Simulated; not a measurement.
## What each rung costs, and what it gives

Saddle point of C2H4ClF, closed shell (C₂H₄ClF (CC(F)Cl) → C₂H₃F (C=CF) + HCl; bonds formed: Cl1–H8; bonds broken: Cl1–C2, C5–H8), PBE0-D4/def2-TZVP structure:

| atom | x (Å) | y (Å) | z (Å) |
| --- | --- | --- | --- |
| Cl1 | -0.0279 | -1.9670 | 1.1338 |
| C2 | -0.1426 | -0.1527 | -0.7459 |
| H3 | 0.5606 | -0.8021 | -1.2542 |
| F4 | -1.3567 | -0.2678 | -1.1604 |
| C5 | 0.1835 | 0.7761 | 0.2389 |
| H6 | -0.5802 | 1.4995 | 0.5018 |
| H7 | 1.2181 | 1.1024 | 0.2520 |
| H8 | 0.1452 | -0.1884 | 1.0340 |

Barriers are electronic and count from the start structure reached by relaxing down the imaginary mode.

Program: an electronic-structure code. Basis: as named in each row. Cores are frozen in the correlated methods. B3LYP uses VWN-RPA correlation. Extrapolation: Hartree–Fock as exp(−7.88 √X), correlation as X^−2.97.

Times are rough, for one single point on 2 threads of a shared host (Arm Neoverse N1).

The estimate by CCSD(T) at an estimated basis limit (MP2 extrapolated from triple and quadruple zeta, plus CCSD(T) − MP2 in triple zeta) is 2.636 eV.

```csv
method,basis,time (s),barrier (eV),method less estimate
HF,STO-3G,under 1,4.452,1.816
PBE-D4,STO-3G,under 1,2.604,-0.031
SPW92,def2-SVP,under 1,2.179,-0.457
B3LYP-D4,6-31G,1,2.200,-0.436
PBE-D4,def2-SVP,1,2.174,-0.462
SPW92,def2-TZVPP,2,2.170,-0.466
PBE0-D4,def2-SVP,2,2.477,-0.159
PBE-D4,def2-TZVPP,3,2.180,-0.456
BLYP-D4,def2-TZVPP,3,2.111,-0.524
BHLYP-D4,def2-TZVPP,4,2.631,-0.005
PBE0-D4,def2-TZVPP,5,2.463,-0.173
B3LYP-D4,def2-TZVPP,5,2.351,-0.285
CCSD(T),def2-SVP,6,2.865,0.229
CAM-B3LYP-D4,def2-TZVPP,6,2.535,-0.101
wB97M-V,def2-SVP,7,2.616,-0.020
r2SCAN-D4,def2-TZVPP,7,2.300,-0.335
r2SCAN0-D4,def2-TZVPP,8,2.511,-0.125
B2PLYP,def2-TZVPP,8,2.494,-0.142
RPA on PBE,def2-TZVPP,8,2.619,-0.017
PBE-QIDH,def2-TZVPP,9,2.683,0.047
wB97X-V,def2-TZVPP,13,2.664,0.028
B97M-V,def2-TZVPP,14,2.382,-0.253
wB97M-V,def2-TZVPP,16,2.563,-0.073
MP2,def2-QZVPP,28,2.700,0.064
CCSD(T),def2-TZVPP,120,2.690,0.054
```

All methods are single points on the PBE0-D4 structures.

The T1 diagnostic stays at or below 0.023.
